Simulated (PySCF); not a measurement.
Cost against size for one kind of job: GIAO PBE0/pcSseg-1 NMR shielding, non-relativistic, gas phase in PySCF 2.14.0, density-fitted response routines; work: shieldings, charges and field gradients. Hardware: an Arm Neoverse V1 with one thread, no GPU (shared host). Times come from a shared host and carry two figures at best.

```
              species (SMILES)  atoms  electrons  basis functions  SCF cycles  wall time
                            CC      8         18               64          10      2.7 s
                          CCCF     11         34              103          12      5.9 s
              C=N/N=C(\C)C(C)C     20         62              196          14       34 s
       C=C[B@@H-](C#N)[N+]#CCC     18         64              198          15       33 s
          CB(CC#N)[C@@H](C)C#N     18         64              198          14          ?
N#C[SiH2][Si@@](N)(C#N)S[SiH3]     16         98              216          15       83 s
```

Q: Estimate the withheld figures.

A: `CB(CC#N)[C@@H](C)C#N`: 34 s.

Q: With all rows, how does the wall time grow with the number of basis functions N?

A: A straight line through log(time) against log(N) has slope 2.5 between N = 64 and 216, and the rows scatter about it by a factor of about 1.4 (standard error of the fit). This is a fit to these rows, whose iteration counts differ, not the method's formal scaling.

Q: Which species took longest, and how many times the shortest run?

A: `N#C[SiH2][Si@@](N)(C#N)S[SiH3]`, at 83 s: about 31 times the shortest (2.7 s).
